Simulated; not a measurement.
Rock-salt CsF, treated with PBE-D3(BJ) (PAW).

Settings: plane-wave cutoff 520 eV, 10×10×10 k mesh, Fermi–Dirac smearing 0.01 eV, scalar-relativistic PAW data made under PBE.

Response to compression and expansion:

```tsv
V (Å³/atom)	P (GPa)	direct gap at Γ (eV)	smallest gap on the k mesh (eV)
26.003	1.66	6.052	5.627
26.556	1.04	5.941	5.549
27.110	0.49	5.834	5.473
27.663	0.00	5.732	5.401
28.216	-0.44	5.634	5.330
28.769	-0.82	5.540	5.262
29.323	-1.16	5.450	5.195
```

The fundamental gap (5.40 eV at the equilibrium volume, with added k points) lies elsewhere than Γ–Γ.

Spin–orbit coupling is not included.
